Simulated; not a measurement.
CaCO3 (R-3c, No. 167) was calculated with PBE-D3(BJ) (plane waves, PAW).

Numerical settings: plane-wave cutoff 520 eV, 8×8×8 k mesh, Fermi–Dirac smearing 0.01 eV, scalar-relativistic PAW data made under PBE.

Energies at three volumes about the minimum:

```
V (Å³/atom)  E − E_lowest (meV/atom)
-----------  -----------------------
12.109                          1.19
12.356                          0.00
12.603                          1.12
```

**Question.** Fit a parabola by hand: where is the minimum, and what is the bulk modulus?

**Answer.** Slopes: (0.00 − 1.19)/(12.356 − 12.109) = -4.818 and (1.12 − 0.00)/(12.603 − 12.356) = 4.534 meV/Å³. Curvature E″ = 2 × (4.534 − (-4.818))/(12.603 − 12.109) = 37.862 meV/Å⁶. From the middle of the first interval, the slope vanishes at V0 = 12.2325 − (-4.818)/37.862 = 12.360 Å³/atom. B = V0 E″ = 12.360 × 37.862 meV/Å³ × 0.1602 GPa per meV/Å³ = 75.0 GPa. The full Birch–Murnaghan fit to all volumes gives V0 = 12.355 Å³/atom and B0 = 74.9 GPa.

Shape and atoms are relaxed at each volume.

Note: the bulk modulus comes from volumes at which shape and atoms were relaxed.

The program is a code for electronic structure.
